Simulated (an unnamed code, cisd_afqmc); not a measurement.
System: HCl, charge 0, singlet. HCl (chlorane, SMILES Cl).
B3LYP-D3(BJ)/def2-TZVP minimum from the unnamed code:
```
Cl
H 1 1.2820
```

Atomisation energy term by term, kcal/mol (programs: unnamed code, cisd_afqmc). Radicals and triplets start from unrestricted determinants; spin-orbit coupling is neglected. Cores are frozen in correlated methods. Rows without X2C or -DK are non-relativistic. The Monte Carlo rows (phaseless AFQMC, CISD trial, step 0.005/hartree) carry one-sigma bars that omit the constraint's bias. Outlying blocks are dropped, and bars are widened where a walk drifts. Over all cases where full CI ran beside it in this data, AFQMC minus full CI had a median of +0.1 mEh and passed +0.4 mEh in a tenth of the cases. CBS(X,Y): correlation extrapolated as X^-3, Hartree-Fock from the larger set (Q,5: extrapolated as (X+1)exp(-9√X)). A bracket is a step between two methods taken in the basis named. '+ core + X2C': CCSD(T) terms for core correlation (cc-pwCVTZ, 1s frozen past Ne) and scalar relativity (cc-pVTZ-DK). Full CI freezes restricted core orbitals, also for open shells; the composite that ends in it estimates full CI at the basis-set limit. Where a partner has so few electrons that a lower coupled-cluster level is exact, that level stands in.

```json
[
 {"term": "Hartree-Fock", "basis": "CBS(cc-pV(Q+d)Z,cc-pV(5+d)Z)", "kcal/mol": "77.01"},
 {"term": "CCSD correlation", "basis": "CBS(cc-pV(Q+d)Z,cc-pV(5+d)Z)", "kcal/mol": "28.81"},
 {"term": "(T)", "basis": "CBS(cc-pV(Q+d)Z,cc-pV(5+d)Z)", "kcal/mol": "1.62"},
 {"term": "CCSDT(Q) - CCSD(T)", "basis": "cc-pV(5+d)Z", "kcal/mol": "-0.02"},
 {"term": "FCI - CCSDT(Q)", "basis": "cc-pV(D+d)Z", "kcal/mol": "0.01"},
 {"term": "core correlation", "basis": "cc-pwCVTZ", "kcal/mol": "0.22"},
 {"term": "scalar relativity", "basis": "X2C, cc-pVTZ-DK", "kcal/mol": "-0.24"},
 {"term": "minus zero-point energy", "basis": "B3LYP-D3(BJ)/def2-TZVP, harmonic", "kcal/mol": "-4.20"},
 {"term": "sum: D0", "basis": "", "kcal/mol": "103.2"}
]
```

The step beyond CCSD(T) by other levels: FCI in cc-pV(D+d)Z 0.10; CCSDTQ in cc-pV(D+d)Z 0.08; AFQMC/CISD in cc-pV(D+d)Z 0.28 ± 0.09; CCSDT(Q) in cc-pV(D+d)Z 0.08; CCSDTQ in cc-pV(T+d)Z 0.00; AFQMC/CISD in cc-pV(T+d)Z 0.32 ± 0.09; CCSDT(Q) in cc-pV(T+d)Z 0.00; AFQMC/CISD in cc-pV(Q+d)Z 0.36 ± 0.10; CCSDT(Q) in cc-pV(Q+d)Z -0.01 kcal/mol.
